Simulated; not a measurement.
**Band gap of 1T (CdI2-type) HfTe2 at several levels of theory**

No measured value is used here.

```csv
level (code),value (eV),cell (Å³/atom)
LDA,0.00,27.65
LDA+SOC,0.00,30.06
BLYP,0.00,30.06
PBEsol,0.00,28.75
PBEsol+SOC,0.00,30.06
HSE06,0.00,30.06
PBE0,0.72,32.96
```

Computed values are for a static lattice. Spin–orbit coupling is included only where a level's name says +SOC; with heavier elements it mostly lowers gaps and can invert bands. A gap of zero means that the bands touch or overlap; how far they overlap is not shown.  LDA, PBEsol, PBE0: the cell comes from a level without a dispersion term, which matters for the spacing of layers, chains or molecules. LDA, PBEsol, PBE0: the relaxation could not lower the start's symmetry, so the cell can be a saddle point above a distorted one. PBE0: the gap is read on a 9×9×4 k mesh alone, which cannot hold both Γ and M, where the band edges lie, so it is likely too large. Its cell is also much larger than HSE06's (32.96 against 30.06 Å³/atom), so the step from HSE06 to PBE0 is not the functional's effect alone, and does not show that HfTe2 is a semiconductor. Values are at a fixed cell, not relaxed at this level and not confirmed as the measured one; LDA at the level's own relaxed cell; PBEsol at the level's own relaxed cell; PBE0 at the level's own relaxed cell. Cutoffs and k meshes differ between the levels. The program's density-functional and Hartree–Fock values are scalar-relativistic unless marked +SOC, with PAW data made under PBE.

The program is an electronic-structure code.
